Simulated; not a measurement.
**B2 (SMILES B#B): levels of theory compared**

We compute a comparison of 6 runs (U-r2SCAN/6-31G, U-r2SCAN0/3-21G, U-wB97M-V/6-31G, UBLYP/6-31G, UHSE06/3-21G, UCCSDT(Q)/6-31G) of B2. 

The results are computed with an electronic-structure code.

45 further runs of the same task are left out: 2 that didn't finish, 43 set aside as unsound or not needed.

## 1. The molecule

B2 has 2 atoms, charge 0, and is taken as a triplet. As SMILES, `B#B`. The B2–B1 distance was set to 1.756 Å, away from the relaxed value.

Bond lengths: B1–B2 1.756 Å.

## 2. A single-point energy at U-r2SCAN/6-31G (run 1)

job.yaml reads:

```yaml
crystal:
  periodic: [false, false, false]
  atoms:
    - {symbol: B, position_ang: [0.000000, 0.000000, -0.351280]}
    - {symbol: B, position_ang: [0.000000, 0.000000, 1.405120]}
basis:
  gaussian: {orbitals: 6-31G}
magnetization: {spin_polarized: true, initial_magnetization: 2}
hamiltonian: {xc: r2scan}
accuracy: high
```

Command:

```
$ dft run job.yaml --threads 1 --pin off --max-ram 2610MiB --events-out events.jsonl --progress --plain --runs-dir runs
```

The program printed:

```text
Warning: RAYON_NUM_THREADS=1 ignored (pool sized by the plan → 1); use --threads N
Functional definition: r2SCAN
  name "r2SCAN"
  parameter k0 = 0.174
  parameter k1 = 0.065
  parameter a1 = 4.9479
  exchange = r2scan_x(k0 = k0, k1 = k1, a1 = a1)
  correlation = r2scan_c
411 factors; integrals over basis functions are off by at most 2.2e-9 eV
mean field evaluation 1: about -1343.0132 eV, gradient 3.1e0 eV
mean field evaluation 2: about -1343.1066 eV, gradient 1.6e0 eV
mean field evaluation 4: about -1343.1369 eV, gradient 2.2e-1 eV
mean field evaluation 8: about -1343.1360 eV, gradient 6.5e-3 eV
mean field evaluation 16: about -1343.1360 eV, gradient 3.4e-6 eV
mean field evaluation 32: about -1343.3692 eV, gradient 2.3e-2 eV
mean field evaluation 64: about -1343.1360 eV, gradient 1.1e-7 eV
mean field evaluation 96: about -1343.3592 eV, gradient 2.6e-1 eV
mean field -1343.36923986 eV, -49.3679089965 hartree, gradient 1.9e-8 eV, S^2 2.589578; 10 other end points of the search recorded, 0 dependent functions left out
reference -1343.36924096 eV, -49.3679090369 hartree; 6, 4 occupied and 12, 14 virtual orbitals, 411 factors
Total energy: -1343.36924096 eV, -49.3679090369 hartree
```

Run time: 13 s. Hardware: 1 thread of Arm Neoverse N1, shared host; peak memory 0.14 GiB.

## 3. The energy at U-r2SCAN0/3-21G (run 2)

job.yaml reads:

```yaml
crystal:
  periodic: [false, false, false]
  atoms:
    - {symbol: B, position_ang: [0.000000, 0.000000, -0.351280]}
    - {symbol: B, position_ang: [0.000000, 0.000000, 1.405120]}
basis:
  gaussian:
    orbitals: 3-21G.json
total_charge: 0
magnetization:
  spin_polarized: true
  initial_magnetization: 2
hamiltonian:
  xc: {name: r2SCAN0}
accuracy: high
```

The basis set 3-21G is read from a file made from the Basis Set Exchange's data (not shown).

Command:

```
$ dft run job.yaml --threads 1 --pin off --max-ram 2610MiB --events-out events.jsonl --progress --plain --runs-dir runs
```

The program printed, cut to the lines that bear on the results:

```text
Warning: RAYON_NUM_THREADS=1 ignored (pool sized by the plan → 1); use --threads N
Functional definition: r2SCAN0
  name "r2SCAN0"
[...]
385 factors; integrals over basis functions are off by at most 2.8e-9 eV
[...]
mean field -1335.87756515 eV, -49.0925950288 hartree, gradient 3.5e-8 eV, S^2 2.646310; 8 other end points of the search recorded, 0 dependent functions left out
reference -1335.87756599 eV, -49.0925950598 hartree; 6, 4 occupied and 12, 14 virtual orbitals, 385 factors
Total energy: -1335.87756599 eV, -49.0925950598 hartree
```

Run time: 15 s. Hardware: 1 thread of Arm Neoverse N1, shared host; peak memory 0.14 GiB.

Runs 3 to 5 aren't shown in full; the table further down has their settings and results.

## 4. A single-point energy at UCCSDT(Q)/6-31G (run 6)

input.yaml reads:

```yaml
crystal:
  periodic: [false, false, false]
  atoms:
    - {symbol: B, position_ang: [0.000000, 0.000000, -0.351280]}
    - {symbol: B, position_ang: [0.000000, 0.000000, 1.405120]}
basis:
  gaussian:
    orbitals: 6-31G
magnetization:
  spin_polarized: true
  initial_magnetization: 2
correlation:
  method: ccsdt_q
  frozen_orbitals: {B: 1}
accuracy: high
scf:
  omitted_lower_state_checks: [cluster_reference, increment]
```

Command:

```
$ dft run input.yaml --threads 1 --pin off --max-ram 2610MiB --events-out events.jsonl --progress --plain --runs-dir runs
```

The program printed:

```text
Warning: RAYON_NUM_THREADS=1 ignored (pool sized by the plan → 1); use --threads N
[... 21 lines left out ...]
2 core orbitals not correlated: weight in the atoms' cores, before any rotation towards them, 1.000 or more for the frozen orbitals, at most 0.000 for the correlated occupied ones
[... 83 lines left out ...]
WARN: these amplitudes may be one of several solutions (largest doubles amplitude 0.53, level shift 0.00 eV)
Total energy: -1339.25378448 eV, -49.2166688007 hartree
Checks for a lower state left out: cluster_reference, increment
```

Wall time 3.6 s (1 thread of Arm Neoverse N1, shared host).

## 5. The series

| run | level | frozen core orbitals | energy (Eh) | ⟨S²⟩ | wall time |
| --- | --- | --- | --- | --- | --- |
| 1 | U-r2SCAN/6-31G | – | -49.367909 | 2.590 | 13 s |
| 2 | U-r2SCAN0/3-21G | – | -49.092595 | 2.646 | 15 s |
| 3 | U-wB97M-V/6-31G | – | -49.362482 | 2.009 | 35 s |
| 4 | UBLYP/6-31G | – | -49.383234 | 2.098 | 4.8 s |
| 5 | UHSE06/3-21G | – | -49.046565 | 2.532 | 15 s |
| 6 | UCCSDT(Q)/6-31G | 2 | -49.216669 | 2.702 | 3.6 s |

## 6. Summary of results

```
                                          quantity         value
                               run 6: total energy  -49.21667 Eh
run 6: correlation energy (2 core orbitals frozen)    -111.0 mEh
          run 6: ⟨S²⟩ of the reference determinant         2.702
                              run 6: T1 diagnostic         0.341
```

In words: Totals of different functionals can't be ranked against each other. Spin contamination of the reference: run 6 ⟨S²⟩ = 2.70, run 2 ⟨S²⟩ = 2.65, run 1 ⟨S²⟩ = 2.59, run 5 ⟨S²⟩ = 2.53. Where it is this large, the reference is a mixture of spin states, and values that rest on it are in doubt. All runs together took 86 s, the longest 35 s.
